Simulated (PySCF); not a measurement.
Delta-SCF ions had no search for a lower state. Excitations are Tamm–Dancoff values on a coarser integration grid. The basis has no diffuse functions, so Rydberg states are missing or too high.

**C$_{6}$H$_{6}$, SMILES `c1ccccc1` (charge 0, multiplicity 1)**

These are PBE0-D4/def2-TZVP run with PySCF values and carry that method's errors.

```
Quantity                                                             Value
------------------------------------------------  ------------------------
HOMO                                                              -7.30 eV
dipole moment                                                       0.00 D
HOMO–LUMO gap                                                      7.12 eV
LUMO                                                              -0.17 eV
S1 excitation (TDA)                                                5.59 eV
S1 oscillator strength                                               0.000
vertical ionisation energy (Delta-SCF)                             9.30 eV
adiabatic ionisation energy (no zero-point term)                   9.15 eV
hole reorganisation energy (four-point)                           0.310 eV
total energy                                                  -232.0542 Ha
cost                                              roughly 2.7 core-minutes
```

Bond lengths (Å): C1–C2 1.387, C1–C6 1.387, C1–H7 1.084, C2–C3 1.387, C2–H8 1.084, C3–C4 1.387, C3–H9 1.084, C4–C5 1.387, C4–H10 1.084, C5–C6 1.387, C5–H11 1.084, C6–H12 1.084. Bond angles (°): C2–C1–C6 120.0, C2–C1–H7 120.0, C6–C1–H7 120.0, C1–C2–C3 120.0, C1–C2–H8 120.0, C3–C2–H8 120.0, C2–C3–C4 120.0, C2–C3–H9 120.0, C4–C3–H9 120.0, C3–C4–C5 120.0, C3–C4–H10 120.0, C5–C4–H10 120.0, C4–C5–C6 120.0, C4–C5–H11 120.0, C6–C5–H11 120.0, C1–C6–C5 120.0, C1–C6–H12 120.0, C5–C6–H12 120.0.
Charge 0, spin multiplicity 1.
